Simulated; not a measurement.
# H6Si2: molecular dynamics, part 2 of 2

Purpose: to follow the molecule's vibrations and see whether its bonds hold. The start is relaxed first. Runs: 150 steps of 0.25 fs at constant energy, with velocities drawn for 2000 K; 150 steps of 0.5 fs under a Langevin thermostat at 400 K. SMILES of the start: [SiH3][SiH3].

RKS BHLYP-D4/def2-SVP.

## Step 9: The trajectory

The trajectory, every 8 steps (energies from step 0):

```
time (fs)  T (K)  potential energy change (meV/atom)
      0.0    350                                 0.0
      4.0    171                                23.8
      8.0    249                                14.6
     12.0    119                                29.8
     16.0    170                                15.7
     20.0    165                                18.6
     24.0    171                                14.9
     28.0    182                                21.3
     32.0    173                                24.7
     36.0    275                                16.2
     40.0    177                                23.7
     44.0    249                                13.1
     48.0    121                                32.2
     52.0    236                                17.1
     56.0    191                                26.4
     60.0    263                                21.2
     64.0    153                                33.7
     68.0    156                                31.1
     72.0    251                                16.9
     75.0    266                                17.7
```

time (fs), T (K) and a bar:
```
      0.0        350 ##############################
      3.5        169 ######
      6.5        246 ################
     10.0        124 
     13.0        163 #####
     16.5        151 ####
     19.5        149 ###
     23.0        194 #########
     26.0        130 #
     29.5        245 ################
     32.5        174 #######
     36.0        275 ####################
     39.0        228 ##############
     42.5        189 #########
     45.5        231 ##############
     49.0        124 
     52.0        236 ###############
     55.5        166 ######
     58.5        295 #######################
     62.0        142 ##
     65.0        184 ########
     68.5        139 ##
     71.5        231 ##############
     75.0        266 ###################
```

## Step 10: Snapshots as a file

Extended XYZ, with forces in eV/Å:

```xyz
8
time_fs=9.5 T=152 dE=0.1956
Si   -0.021   -0.003   -0.069    0.109   -1.115    0.417
Si    0.046    0.021    2.281   -1.057   -1.356    1.039
H    -1.389   -0.270    2.818    0.940    0.145   -0.627
H     0.887   -1.100    2.866   -0.198    0.439   -0.394
H     0.392    1.236    3.009    0.355    0.571   -0.140
H     1.290    0.030   -0.724    0.289    0.260   -0.044
H    -0.869    1.099   -0.442   -0.444    0.643   -0.450
H    -0.625   -1.315   -0.497    0.006    0.413    0.199
8
time_fs=19.0 T=127 dE=0.1846
Si   -0.043   -0.005   -0.074   -0.393    1.654   -0.192
Si    0.078    0.035    2.286    0.432    0.791   -0.088
H    -1.264   -0.330    2.663   -0.857   -0.146    0.320
H     0.947   -1.024    2.779    0.427   -0.373    0.120
H     0.439    1.317    3.018   -0.097   -0.451   -0.567
H     1.256    0.053   -0.800   -0.096   -0.009    0.135
H    -0.919    1.219   -0.548    0.770   -1.155    0.396
H    -0.730   -1.251   -0.412   -0.185   -0.311   -0.124
8
time_fs=28.0 T=182 dE=0.1701
Si   -0.065    0.014   -0.078    0.915   -1.163    0.513
Si    0.101    0.035    2.289   -0.211   -0.793   -0.915
H    -1.293   -0.406    2.643    0.421    0.213    0.271
H     1.100   -1.026    2.687   -0.337    0.501    0.083
H     0.416    1.383    2.763    0.102    0.161    0.374
H     1.233    0.011   -0.832   -0.241   -0.125    0.247
H    -0.817    1.106   -0.575   -0.821    1.168   -0.408
H    -0.844   -1.230   -0.342    0.172    0.038   -0.164
8
time_fs=37.5 T=283 dE=0.1018
Si   -0.090    0.023   -0.085   -0.799   -0.844    0.044
Si    0.120    0.023    2.270   -0.840    0.481   -0.270
H    -1.188   -0.407    2.906    0.568    0.068   -0.264
H     1.224   -0.848    2.691    0.164   -0.105    0.138
H     0.340    1.442    2.640    0.183   -0.070    0.262
H     1.208   -0.104   -0.766    0.184   -0.022   -0.051
H    -0.816    1.188   -0.660    0.093    0.013    0.218
H    -0.944   -1.205   -0.375    0.445    0.479   -0.078
8
time_fs=47.0 T=150 dE=0.2266
Si   -0.128    0.015   -0.094    0.195    1.146   -0.245
Si    0.133    0.006    2.239    0.601    1.692    0.343
H    -1.001   -0.376    3.027   -0.982   -0.540    0.291
H     1.292   -0.724    2.746    0.342   -0.517   -0.192
H     0.405    1.413    2.759   -0.096   -0.414   -0.491
H     1.240   -0.158   -0.645   -0.016    0.157   -0.070
H    -0.770    1.304   -0.673    0.486   -0.915    0.572
H    -0.891   -1.125   -0.537   -0.530   -0.609   -0.209
8
time_fs=56.0 T=191 dE=0.2116
Si   -0.151    0.006   -0.106    0.865   -1.608    0.364
Si    0.138    0.000    2.228    0.056   -1.538    0.728
H    -1.033   -0.557    3.034    0.475    0.374   -0.453
H     1.351   -0.866    2.604   -0.696    0.338   -0.376
H     0.500    1.314    2.729   -0.049    0.688    0.076
H     1.264   -0.095   -0.559   -0.092   -0.016   -0.170
H    -0.634    1.266   -0.524   -0.732    1.244   -0.523
H    -0.913   -1.157   -0.706    0.173    0.519    0.353
8
time_fs=65.5 T=201 dE=0.2325
Si   -0.155   -0.005   -0.116   -0.457    1.126   -0.129
Si    0.140   -0.028    2.218   -0.557   -0.135   -0.825
H    -1.050   -0.629    2.882    0.136    0.420    0.222
H     1.228   -0.978    2.329    0.637   -0.302    0.479
H     0.549    1.365    2.586   -0.209   -0.390    0.218
H     1.216   -0.024   -0.649    0.194   -0.167   -0.219
H    -0.675    1.400   -0.435    0.049   -0.799   -0.048
H    -0.996   -1.055   -0.784    0.207    0.247    0.303
8
time_fs=75.0 T=266 dE=0.1419
Si   -0.157    0.008   -0.117    0.611    1.578   -0.467
Si    0.144   -0.068    2.172    1.006    0.502   -0.087
H    -1.022   -0.507    2.881   -0.828   -0.286    0.472
H     1.253   -1.015    2.406    0.085   -0.052    0.206
H     0.538    1.301    2.664   -0.090   -0.402   -0.146
H     1.166   -0.079   -0.833   -0.302    0.099    0.281
H    -0.811    1.331   -0.448    0.294   -0.340    0.055
H    -1.002   -0.977   -0.694   -0.777   -1.099   -0.313
```

Reading of run 2. Against a set 400 K the second half averages 204 K with a spread of 52 K; 23 meV/atom has gone into potential energy, and a thermostat that acts over some 200 fs has not made it up in 75 fs. No bond forms or breaks.

## Step 11: Outcome

The summary covers parts 1 to 2.

| quantity | value |
| --- | --- |
| relaxation of the start | 6 moves, 0.157 eV lower |
| run 1: length | 150 steps of 0.25 fs |
| run 1: temperature, first and last step | 2000 and 951 K |
| run 1: temperature, second half | mean 1065 K, from 802 to 1287 K |
| run 1: potential energy, second half | +91 meV/atom from this run's first step |
| run 1: largest change of the total energy | 0.11 meV/atom |
| run 1: bonds formed or broken | 0 |
| run 2: length | 150 steps of 0.5 fs |
| run 2: temperature, first and last step | 350 and 266 K |
| run 2: temperature, second half | mean 204 K, from 120 to 305 K |
| run 2: potential energy, second half | +23 meV/atom from this run's first step |
| run 2: bonds formed or broken | 0 |

**Reading.** Mean temperatures of the second halves: 1065 K, 204 K. No bond formed or broke in any run. 75 fs on 8 atoms is far too short and small for converged averages. The nuclei move classically, without zero-point motion, which matters most for hydrogen.

Wall time of the runs with 8 atoms in the input: BHLYP-D4/def2-SVP relaxation, 8.2 s; BHLYP-D4/def2-SVP dynamics (2 runs), 2.1 to 2.2 min each. They ran on one thread of Intel Xeon 6975P-C (Granite Rapids). Launch command: `dft run input.yaml --threads 1 --pin off --max-ram 2048MiB --backend cpu --events-out ev --progress --plain --runs-dir out`. Each time covers all that its run computed. The hosts were shared, so the times are rough. The program was a development build.
